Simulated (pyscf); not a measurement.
TeH₂ + H₃C–Zn–CH₃ -> H₃C–Zn–TeH + CH₄, a four-centre exchange (singlet surface; H–Te, C–Zn broken, Te–Zn, C–H formed). Single points on ωB97X-D3(BJ)/def2-SVP structures (PySCF, gas phase). Energies in eV from the separated reactants.

Small-basis levels: PySCF, no dispersion term, spherical d functions. 

### Question
In single points BP86/6-31G*+LANL2DZ puts the saddle at 0.50 eV and the reaction energy at -1.66 eV. Should these be trusted to within a few kcal/mol? Compare with ωB97M-D3(BJ)/def2-TZVP.

### Answer
ωB97M-D3(BJ)/def2-TZVP gives ΔE‡ = 0.81 eV and ΔE = -1.49 eV. BP86/6-31G*+LANL2DZ lies 0.32 eV under it in the barrier and 0.17 eV under it in the reaction energy, so on this step it does not agree with that level to within 0.13 eV. ωB97M-D3(BJ)/def2-TZVP has limits of its own. On the reactant side the descent ends in an adduct with a Te–Zn contact (not fully relaxed), 0.26 eV under the separated species and 0.87 eV under the saddle at ωB97X-D3(BJ)/def2-TZVP. What is counted as formed (Te–Zn) is already present as a longer contact in the reactant adduct; forming that adduct is a step of its own. At ωB97X-D3(BJ)/def2-TZVP the barrier from the zero used here is 0.61 eV, so the two better levels themselves differ by more than 0.13 eV, and BP86's true miss in the barrier stays open. This is the saddle that the search found; another between the same sides may lie lower. In the def2 sets elements up to Kr have no core potential. In the def2 sets elements past Kr carry core potentials, without spin-orbit coupling.
